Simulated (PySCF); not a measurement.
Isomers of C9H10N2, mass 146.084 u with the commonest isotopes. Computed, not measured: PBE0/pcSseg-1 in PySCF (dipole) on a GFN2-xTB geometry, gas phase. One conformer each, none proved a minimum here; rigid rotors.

**Question.** Order these by out-of-plane moment Σ m c² = (Ia + Ib − Ic)/2, largest first.
A. `[N:1]#[C:2]/[CH:3]=[C:4]1/[CH2:5][CH2:6][CH2:7][CH2:8][C@@H:9]1[C:10]#[N:11]` with C3–C4–C5–C6 124°, C4–C5–C6–C7 56°, C5–C6–C7–C8 -59°, C6–C7–C8–C9 58°
B. `[CH:1]#[C:2][CH2:3][n:4]1[n:5][c:6]([CH:7]=[CH2:8])[cH:9][c:10]1[CH3:11]` with C2–C3–N4–N5 -109°, N5–C6–C7–C8 178°
C. `[CH:1]#[C:2][c:3]1[cH:4][n:5][n:6][cH:7][c:8]1[CH:9]([CH3:10])[CH3:11]` with C7–C8–C9–C10 62°
D. `CN(C)c1ccc(C#N)cc1` (DMABN)
E. `[CH3:1][CH2:2][n:3]1[n:4][cH:5][c:6]2[cH:7][cH:8][cH:9][cH:10][c:11]12` with C1–C2–N3–N4 -94°
F. `[CH:1]#[C:2][c:3]1[cH:4][cH:5][n:6][n:7][c:8]1[CH:9]([CH3:10])[CH3:11]` with N7–C8–C9–C10 -94°
G. `[CH:1]#[C:2][CH2:3][n:4]1[cH:5][cH:6][c:7]([CH:8]2[CH2:9][CH2:10]2)[n:11]1` with C2–C3–N4–C5 55°, C6–C7–C8–C9 -35°

**Answer.** A (99.00 u·Å²), C (54.16 u·Å²), G (53.75 u·Å²), B (49.73 u·Å²), F (40.59 u·Å²), E (22.17 u·Å²), D (3.18 u·Å²).

**Question.** Order these by rotational constant C, largest first.
A. `[CH:1]#[C:2][CH2:3][n:4]1[n:5][c:6]([CH:7]=[CH2:8])[cH:9][c:10]1[CH3:11]` with C2–C3–N4–N5 -109°, N5–C6–C7–C8 178°
B. `[CH:1]#[C:2][CH2:3][n:4]1[cH:5][cH:6][c:7]([CH:8]2[CH2:9][CH2:10]2)[n:11]1` with C2–C3–N4–C5 55°, C6–C7–C8–C9 -35°
C. `[N:1]#[C:2]/[CH:3]=[C:4]1/[CH2:5][CH2:6][CH2:7][CH2:8][C@@H:9]1[C:10]#[N:11]` with C3–C4–C5–C6 124°, C4–C5–C6–C7 56°, C5–C6–C7–C8 -59°, C6–C7–C8–C9 58°
D. `c1c(C#N)ccc(N(C)C)c1` (DMABN)
E. `[CH3:1][CH2:2][n:3]1[n:4][cH:5][c:6]2[cH:7][cH:8][cH:9][cH:10][c:11]12` with C1–C2–N3–N4 -94°

**Answer.** C (727.4 MHz), E (705.0 MHz), A (581.5 MHz), B (517.1 MHz), D (505.8 MHz).

**Question.** Order these by dipole moment, largest first.
A. `[CH3:1][CH2:2][n:3]1[n:4][cH:5][c:6]2[cH:7][cH:8][cH:9][cH:10][c:11]12` with C1–C2–N3–N4 -94°
B. DMABN, `c1(N(C)C)ccc(cc1)C#N`
C. `Cc1nn(C)c2ccccc12`
D. `[N:1]#[C:2]/[CH:3]=[C:4]1/[CH2:5][CH2:6][CH2:7][CH2:8][C@@H:9]1[C:10]#[N:11]` with C3–C4–C5–C6 124°, C4–C5–C6–C7 56°, C5–C6–C7–C8 -59°, C6–C7–C8–C9 58°
E. `[CH:1]#[C:2][CH2:3][n:4]1[n:5][c:6]([CH:7]=[CH2:8])[cH:9][c:10]1[CH3:11]` with C2–C3–N4–N5 -109°, N5–C6–C7–C8 178°
F. `[CH:1]#[C:2][c:3]1[cH:4][cH:5][n:6][n:7][c:8]1[CH:9]([CH3:10])[CH3:11]` with N7–C8–C9–C10 -94°
G. `[CH:1]1=[N:2][N:3]([c:4]2[cH:5][cH:6][cH:7][cH:8][cH:9]2)[CH2:10][CH2:11]1` with N2–N3–C4–C5 180°
H. `[CH:1]#[C:2][c:3]1[cH:4][n:5][n:6][cH:7][c:8]1[CH:9]([CH3:10])[CH3:11]` with C7–C8–C9–C10 62°

**Answer.** B (7.93 D), D (5.46 D), H (4.80 D), F (3.86 D), G (3.07 D), E (2.86 D), A (1.73 D), C (1.27 D).

```csv
SMILES,point group,Ia (u·Å²),Ib (u·Å²),Ic (u·Å²),κ,μa (D),μb (D),μc (D)
C#CCn1nc(C=C)cc1C,C1,209.11,759.39,869.03,-0.91,2.17,1.87,0.17
CCn1ncc2ccccc21,C1,233.83,527.34,716.82,-0.65,0.16,1.72,0.04
N#C/C=C1/CCCC[C@@H]1C#N,C1,316.60,576.15,694.74,-0.66,3.15,4.44,0.43
CN(C)c1ccc(C#N)cc1,C2v,143.85,861.70,999.18,-0.95,7.93,0.00,0.00
C#Cc1ccnnc1C(C)C,C1,374.07,424.11,717.00,0.51,0.31,3.84,0.06
C#Cc1cnncc1C(C)C,Cs,376.99,456.07,724.74,0.28,3.94,2.73,0.00
C1=NN(c2ccccc2)CC1,Cs,150.18,712.93,856.78,-0.91,2.47,1.83,0.00
Cc1nn(C)c2ccccc12,Cs,308.42,416.83,718.92,0.09,0.71,1.05,0.00
C#CCn1ccc(C2CC2)n1,C1,132.31,952.44,977.25,-0.99,1.06,1.09,0.65
```

Timing: 9 timed runs behind this (PBE0/pcSseg-1 NMR shielding; inputs of 21 atoms) needed 50 s to 2.5 min of wall time each (median 63 s), on one thread of Arm Neoverse V1 or Intel Xeon Platinum 8488C (where recorded). Some hosts were shared with other jobs, which can slow a run.
